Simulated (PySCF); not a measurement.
# One shape, several levels: C3H6Cl2 (1,3-dichloropropane)

We compute a comparison of 4 runs (B2PLYP/6-31G*, M06-L/6-31G*, r2SCAN/6-31G*, revPBE/6-31G*) of C3H6Cl2 (1,3-dichloropropane). Input form: a Python script.

The results are computed with PySCF 2.14.0.

## Step 1: Starting point

C3H6Cl2: 11 atoms, total charge 0, spin state singlet. SMILES: `ClCCCCl`. The shape is that of a GFN2-xTB optimisation. This is one conformer, not always the lowest.

Bond lengths: Cl1–C2 1.784 Å, C2–C3 1.521 Å, C3–C4 1.520 Å, C4–Cl5 1.788 Å, C2–H6 1.090 Å, C2–H7 1.090 Å, C3–H8 1.092 Å, C3–H9 1.091 Å, C4–H10 1.089 Å, C4–H11 1.090 Å. Some angles: Cl1–C2–C3 110.1°, C2–C3–C4 111.6°, C3–C4–Cl5 111.1°, Cl1–C2–H6 107.0°, Cl1–C2–H7 107.1°, C3–C2–H6 111.4°, C3–C2–H7 111.2°, C2–C3–H8 109.5°, C2–C3–H9 109.4°, C4–C3–H8 108.3°.

## Step 2: The energy at B2PLYP/6-31G(d) (spherical functions) (run 1)

File calc.py:

```python
# 1,3-dichloropropane
from pyscf import gto, dft, mp

mol = gto.M(
    atom=[
    ('Cl', (1.393210, 2.387080, -0.287640)),
    ('C', (0.391970, 1.091720, 0.420570)),
    ('C', (0.284850, -0.075300, -0.549370)),
    ('C', (-0.532860, -1.216130, 0.034960)),
    ('Cl', (-2.229090, -0.718400, 0.304880)),
    ('H', (0.872320, 0.791950, 1.352320)),
    ('H', (-0.587060, 1.521630, 0.630000)),
    ('H', (1.284170, -0.452550, -0.778510)),
    ('H', (-0.171520, 0.266570, -1.479930)),
    ('H', (-0.563230, -2.063200, -0.649130)),
    ('H', (-0.142760, -1.533370, 1.001860)),
],
    basis='6-31g*',
    verbose=3,
    max_memory=1860,
    spin=0,
    charge=0,
)

ks = dft.RKS(mol, xc='0.53*HF + 0.47*B88, 0.73*LYP')
ks.conv_tol = 1e-10
ks.grids.level = 5
ks.kernel()
if not ks.converged:
    ks = ks.newton().run(ks.mo_coeff, ks.mo_occ)

pt = mp.MP2(ks, frozen=13).run()
etot = ks.e_tot + 0.27 * pt.e_corr
print('PT2 part  %.8f' % (0.27 * pt.e_corr))
print(f'total energy: {etot:.8f} hartree')
```

Command:

```bash
OMP_NUM_THREADS=1 python calc.py
```

Log:

```text
converged SCF energy = -1037.62969345356
E(RMP2) = -1038.41580740942  E_corr = -0.786113955860047
E(SCS-RMP2) = -1038.40223588565  E_corr = -0.772542432095512
PT2 part  -0.21225077
total energy: -1037.84194422 hartree
```

Wall time 37 s (1 thread of Intel Xeon at 2.70GHz, shared host); peak memory 0.47 GiB.

## Step 3: The energy at M06-L/6-31G(d) (spherical functions) (run 2)

File start.xyz:

```xyz
11
C3H6Cl2
Cl     1.393210     2.387080    -0.287640
C      0.391970     1.091720     0.420570
C      0.284850    -0.075300    -0.549370
C     -0.532860    -1.216130     0.034960
Cl    -2.229090    -0.718400     0.304880
H      0.872320     0.791950     1.352320
H     -0.587060     1.521630     0.630000
H      1.284170    -0.452550    -0.778510
H     -0.171520     0.266570    -1.479930
H     -0.563230    -2.063200    -0.649130
H     -0.142760    -1.533370     1.001860
```

File input.py:

```python
# 1,3-dichloropropane
from pyscf import gto, dft

molecule = gto.M(
    atom='start.xyz',
    max_memory=1860,
    verbose=3,
    basis='6-31g*',
)

calc0 = dft.RKS(molecule, xc='m06-l')
calc0.conv_tol = 1e-10
calc0.grids.level = 5
calc0.kernel()
if not calc0.converged:
    calc0 = calc0.newton().run(calc0.mo_coeff, calc0.mo_occ)

e_tot = calc0.e_tot
print('E = %.10f Eh' % e_tot)
```

Command:

```bash
OMP_NUM_THREADS=1 python input.py
```

Log:

```text
converged SCF energy = -1038.26364431282
E = -1038.2636443128 Eh
```

It took 66 s on 1 thread of Intel Xeon at 2.70GHz, shared host; peak memory 0.48 GiB.

Run 3 isn't shown in full; the table further down has it.

## Step 4: The energy at revPBE/6-31G(d) (spherical functions) (run 4)

File input.py:

```python
# 1,3-dichloropropane
from pyscf import gto, dft

mol = gto.M(
    atom='''
Cl     1.393210     2.387080    -0.287640
C      0.391970     1.091720     0.420570
C      0.284850    -0.075300    -0.549370
C     -0.532860    -1.216130     0.034960
Cl    -2.229090    -0.718400     0.304880
H      0.872320     0.791950     1.352320
H     -0.587060     1.521630     0.630000
H      1.284170    -0.452550    -0.778510
H     -0.171520     0.266570    -1.479930
H     -0.563230    -2.063200    -0.649130
H     -0.142760    -1.533370     1.001860
''',
    basis='6-31g*',
    max_memory=1860,
    verbose=4,
)

mf = dft.RKS(mol, xc='revpbe')
mf.grids.level = 5
mf.conv_tol = 1e-10
mf.kernel()
if not mf.converged:
    mf = mf.newton().run(mf.mo_coeff, mf.mo_occ)

energy = mf.e_tot
print(f'total energy: {energy:.8f} hartree')
```

Command:

```bash
OMP_NUM_THREADS=1 python input.py
```

Log:

```text
PySCF version 2.14.0

[... 83 lines left out ...]
converged SCF energy = -1038.08485077656
total energy: -1038.08485078 hartree
```

Wall time 49 s (1 thread of Intel Xeon at 2.70GHz, shared host); peak memory 0.47 GiB.

## Step 5: All runs side by side

| run | level | frozen core orbitals | energy (Eh) | dipole moment (D) | HOMO energy (eV) | LUMO energy (eV) | wall time |
| --- | --- | --- | --- | --- | --- | --- | --- |
| 1 | B2PLYP/6-31G* (spherical functions) | 13 | -1037.841944 | 2.27 | -9.46 | 2.43 | 37 s |
| 2 | M06-L/6-31G* (spherical functions) | – | -1038.263644 | 2.22 | -7.18 | 0.00 | 66 s |
| 3 | r2SCAN/6-31G* (spherical functions) | – | -1038.157243 | 2.24 | -7.16 | 0.02 | 86 s |
| 4 | revPBE/6-31G* (spherical functions) | – | -1038.084851 | 2.14 | -6.74 | -0.13 | 49 s |

## Step 6: Summary of results

| quantity | value |
| --- | --- |
| run 4: total energy | -1038.08485 Eh |
| run 4: dipole moment | 2.14 D |
| run 4: HOMO energy | -6.74 eV |
| run 4: LUMO energy | -0.13 eV |
| run 4: HOMO–LUMO gap | 6.61 eV |

The dipole moment (its size) runs from 2.14 D (revPBE/6-31G*) to 2.27 D (B2PLYP/6-31G*). A double hybrid's value is that of its SCF part. The HOMO–LUMO gap runs from 6.61 eV (revPBE/6-31G*) to 11.89 eV (B2PLYP/6-31G*). Totals of different functionals can't be ranked against each other. All runs together took 4 min, the longest 86 s.
